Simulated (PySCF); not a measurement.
# doublet CH3BO+ at 6 levels

Wanted: a comparison of 6 runs (U-wB97M-V/def2-TZVP, U-wB97X/def2-TZVP, UB3LYP/def2-TZVP, UBHLYP/def2-TZVP, UM06-L/def2-TZVP, UPBE0/def2-TZVP) of doublet CH3BO+. 

The calculation is run with PySCF 2.14.0.

3 further runs of the same task are left out: 3 set aside as unsound or not needed. Runs told in other sessions of the task aren't counted.

### 1 Starting point

CH3BO+ has 6 atoms, charge +1, and is taken as a doublet. SMILES of the parent species: `[BH3-]C#[O+]`. The coordinates come from a GFN2-xTB relaxation. That shape belongs to the parent species and isn't relaxed for this state.

Bond lengths: B1–C2 1.473 Å, C2–O3 1.142 Å, B1–H4 1.186 Å, B1–H5 1.187 Å, B1–H6 1.188 Å. Angles: B1–C2–O3 178.8°, C2–B1–H4 107.2°, C2–B1–H5 106.3°, C2–B1–H6 105.3°, H4–B1–H5 112.5°, H4–B1–H6 112.5°, H5–B1–H6 112.4°.

### 2 A single-point energy at U-wB97M-V/def2-TZVP (run 1)

Contents of run.py:

```python
from pyscf import gto, dft

molecule = gto.M(
    atom='''
B   -0.267820   0.395530  -0.192970
C    0.482140  -0.749160   0.351570
O    1.081050  -1.621230   0.782350
H   -1.421210   0.151210  -0.065180
H    0.052740   0.493160  -1.331590
H    0.073090   1.330480   0.455820
''',
    spin=1,
    verbose=3,
    max_memory=1860,
    charge=1,
    basis='def2-tzvp',
)

myscf = dft.UKS(molecule, xc='wb97m-v')
myscf.grids.level = 5
myscf.conv_tol = 1e-10
myscf.nlcgrids.level = 1
myscf.kernel()
if not myscf.converged:
    myscf = myscf.newton().run(myscf.mo_coeff, myscf.mo_occ)

e_final = myscf.e_tot
print('Final energy', e_final)
```

Launch:

```sh
$ OMP_NUM_THREADS=1 python run.py
```

The log of the run:

```text
WARN: HOMO -0.393043658090355 >= LUMO -0.393043658090356

converged SCF energy = -139.509325714821  <S^2> = 0.75690614  2S+1 = 2.0068943
Final energy -139.50932571482076
```

Wall time 3.1 min (1 thread of Arm Neoverse V2, shared host); peak memory 0.65 GiB.

### 3 A single-point energy at U-wB97X/def2-TZVP (run 2)

Contents of run.py:

```python
from pyscf import gto, dft

mol = gto.M(
    atom='''
B       -0.267820       0.395530      -0.192970
C        0.482140      -0.749160       0.351570
O        1.081050      -1.621230       0.782350
H       -1.421210       0.151210      -0.065180
H        0.052740       0.493160      -1.331590
H        0.073090       1.330480       0.455820
''',
    basis='def2-tzvp',
    verbose=4,
    max_memory=1860,
    spin=1,
    charge=1,
)

mf = dft.UKS(mol)
mf.xc = 'wb97x'
mf.grids.level = 5
mf.conv_tol = 1e-10
mf.kernel()
if not mf.converged:
    mf = mf.newton().run(mf.mo_coeff, mf.mo_occ)

e_tot = mf.e_tot
print('E = %.10f Eh' % e_tot)
```

Launch:

```sh
$ OMP_NUM_THREADS=1 python run.py
```

The log of the run:

```text
PySCF version 2.14.0

[... 53 lines left out ...]
WARN: beta  nocc = 10  HOMO -0.40206706149747 >= LUMO -0.401980945824926
[... 1 line left out ...]
WARN: HOMO -0.401980945824925 >= LUMO -0.401980945824926
[... 98 lines left out ...]
converged SCF energy = -139.525533806811  <S^2> = 0.75968253  2S+1 = 2.0096592
E = -139.5255338068 Eh
```

Run time: 79 s. Hardware: 1 thread of Arm Neoverse V2, shared host; peak memory 0.59 GiB.

Runs 3 to 4 aren't shown in full; the table further down has their settings and results.

### 4 A single-point energy at UM06-L/def2-TZVP (run 5)

Contents of mol.xyz:

```xyz
6

B     -0.267820     0.395530    -0.192970
C      0.482140    -0.749160     0.351570
O      1.081050    -1.621230     0.782350
H     -1.421210     0.151210    -0.065180
H      0.052740     0.493160    -1.331590
H      0.073090     1.330480     0.455820
```

Contents of input.py:

```python
from pyscf import gto, dft

system = gto.Mole()
system.atom = 'mol.xyz'
system.spin = 1
system.verbose = 4
system.charge = 1
system.max_memory = 1860
system.basis = 'def2-tzvp'
system.build()

ks = dft.UKS(system)
ks.xc = 'm06-l'
ks.grids.level = 5
ks.conv_tol = 1e-10
ks.kernel()
if not ks.converged:
    ks = ks.newton().run(ks.mo_coeff, ks.mo_occ)

etot = ks.e_tot
print('Final energy', etot)
```

Launch:

```sh
$ OMP_NUM_THREADS=1 python input.py
```

The log of the run:

```text
PySCF version 2.14.0

[... 54 lines left out ...]
WARN: beta  nocc = 10  HOMO -0.401020820403374 >= LUMO -0.40088813280359
[... 1 line left out ...]
WARN: HOMO -0.400888132803589 >= LUMO -0.40088813280359
[... 78 lines left out ...]
converged SCF energy = -139.56674168408  <S^2> = 0.7579386  2S+1 = 2.0079229
Final energy -139.56674168407994
```

It took 1.9 min on 1 thread of Arm Neoverse V2, shared host; peak memory 0.65 GiB.

### 5 A single-point energy at UPBE0/def2-TZVP (run 6)

Contents of calc.py:

```python
from pyscf import gto, dft

mol = gto.M(
    atom='''
B     -0.267820     0.395530    -0.192970
C      0.482140    -0.749160     0.351570
O      1.081050    -1.621230     0.782350
H     -1.421210     0.151210    -0.065180
H      0.052740     0.493160    -1.331590
H      0.073090     1.330480     0.455820
''',
    verbose=3,
    basis='def2-tzvp',
    charge=1,
    spin=1,
    max_memory=1860,
)

mf = dft.UKS(mol, xc='pbe0')
mf.conv_tol = 1e-10
mf.grids.level = 5
mf.kernel()
if not mf.converged:
    mf = mf.newton().run(mf.mo_coeff, mf.mo_occ)

e_final = mf.e_tot
print('E = %.10f Eh' % e_final)
```

Launch:

```sh
$ OMP_NUM_THREADS=1 python calc.py
```

The log of the run:

```text
WARN: HOMO -0.398245896498045 >= LUMO -0.398245896498046

converged SCF energy = -139.401878429013  <S^2> = 0.76107284  2S+1 = 2.0110424
E = -139.4018784290 Eh
```

Wall time 50 s (1 thread of Arm Neoverse V2, shared host); peak memory 0.59 GiB.

### 6 Overview of the runs

| run | level | nlc grid | energy (Eh) | HOMO energy (eV) | LUMO energy (eV) | ⟨S²⟩ | wall time |
| --- | --- | --- | --- | --- | --- | --- | --- |
| 1 | U-wB97M-V/def2-TZVP | 1 | -139.509326 | -19.43 | -12.82 | 0.757 | 3.1 min |
| 2 | U-wB97X/def2-TZVP | – | -139.525534 | -19.58 | -12.62 | 0.760 | 79 s |
| 3 | UB3LYP/def2-TZVP | – | -139.578280 | -16.98 | -15.14 | 0.759 | 50 s |
| 4 | UBHLYP/def2-TZVP | – | -139.487957 | -18.39 | -13.73 | 0.767 | 64 s |
| 5 | UM06-L/def2-TZVP | – | -139.566742 | -16.12 | -15.64 | 0.758 | 1.9 min |
| 6 | UPBE0/def2-TZVP | – | -139.401878 | -17.17 | -14.79 | 0.761 | 50 s |

### 7 Results

| quantity | value |
| --- | --- |
| run 6: total energy | -139.40188 Eh |
| run 6: HOMO energy (highest over α and β) | -17.17 eV |
| run 6: LUMO energy (lowest over α and β) | -14.79 eV |
| run 6: ⟨S²⟩ | 0.761 |

**Reading.** Totals of different functionals can't be ranked against each other. All runs together took 9 min, the longest 3.1 min.
